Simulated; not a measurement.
## 1T (CdI2-type) TiS2

Computed with r²SCAN (plane waves, PAW).

Cell: relaxed at this level.

For 1T (CdI2-type) TiS2, the interlayer binding energy comes out as 5.8 meV/Å², the layer repeat distance comes out as 5.965 Å and the gap between the layers is 3.161 Å.

Note: the cell comes from a level without a dispersion term, which matters for the spacing of layers, chains or molecules; the cell has widely spaced layers and the level no dispersion term, so their spacing and the moduli can rest on weak binding.

Computed values are for the static lattice.

It cost very roughly 2.4 core-minutes of CPU time.

The program is a quantum-chemistry and plane-wave code.
